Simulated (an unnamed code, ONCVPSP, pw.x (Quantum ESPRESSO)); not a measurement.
# From atom to crystal: ONCV potential for Ra

```json
{
  "Element": "radium (Ra)",
  "Generator": "ONCVPSP 4.0.1",
  "Type": "optimised norm-conserving Vanderbilt (ONCV)",
  "Functional": "PBE",
  "Relativity": "scalar-relativistic",
  "Frozen core": "[Xe] 4f14 5d10 6s2",
  "Valence charge": "8",
  "Reference configuration": "6p6 7s2",
  "Partial waves": "7s: rc 4.00 bohr, ncon 4, nbas 7, qcut 1.5 1/bohr, 2 projectors, debl 3.2 Ha; 6p: rc 2.45 bohr, ncon 3, nbas 6, qcut 2.7 1/bohr, 2 projectors, debl 0.7 Ha; d scattering state at 0.14 Ha: rc 3.20 bohr, ncon 3, nbas 7, qcut 2.8 1/bohr, 2 projectors, debl 2.9 Ha",
  "Local potential": "polynomial inside 1.95 bohr (lpopt 4, dvloc0 4 Ha)",
  "Core correction": "none"
}
```

In the d channel the program set the typed energies aside and used 0.050, 2.950 Ha.

Atomic tests: cutoffs needed: 4.4 Ha and 19 Ha (the cutoffs (Ha) at which the residual kinetic energy of the hardest occupied pseudo-wave falls to 1 and 0.1 mHa per electron) The cutoffs count occupied waves only; projector 2 of the s channel, the hardest unoccupied one, needs 11 Ha at the loose tolerance.; ghost test: no bound ghost flagged; GHOST(+) flagged for s at 65.4 eV; largest excitation error: +27 meV (all-electron minus pseudo) for 6p6 7s0, out of 4 test configurations.

Crystal test: fcc Ra in pw.x 7.5, no spin, 9³ k-points, Fermi–Dirac smearing 0.01 Ry, cutoffs 45/180 Ry. The reference is all-electron LAPW (unnamed code) with the same functional, mesh and smearing; V0 and B0 come from Birch–Murnaghan fits to the pressures at five volumes. Errors are pseudo minus all-electron; Δ is the rms difference of the E(V) curves that follow from these fits, minima aligned, over ±6 % about the mean V0. Mesh and smearing are coarse, so the numbers serve the comparison and aren't converged zero-temperature values; the lattice is a test structure that the element need not adopt.

The all-electron pressure does not pass through zero within these volumes, so pressures are compared.

How far does the potential miss the all-electron equation of state?

mean pressure error (GPa): +0.03.

```csv
V (Å³/atom),P all-electron (GPa),P pseudo (GPa)
64.820,0.85,0.88
66.526,0.60,0.64
68.232,0.38,0.41
69.938,0.19,0.21
71.644,0.01,0.02
```

At the middle volume, how do free energy and pressure move when the wave cutoff is lowered (ecutrho kept at four times it)?

```csv
cutoff (Ry),shift of F (meV/atom),shift of P (GPa)
20,+56.0,-0.16
27,+43.4,-0.02
36,+14.1,-0.23
```

The run at the middle volume (35 k-points, 6 iterations) took about 9.5 s on one core of a shared host (Intel(R) Xeon(R) Platinum 8488C, 192 threads, 744 GiB, load 83).
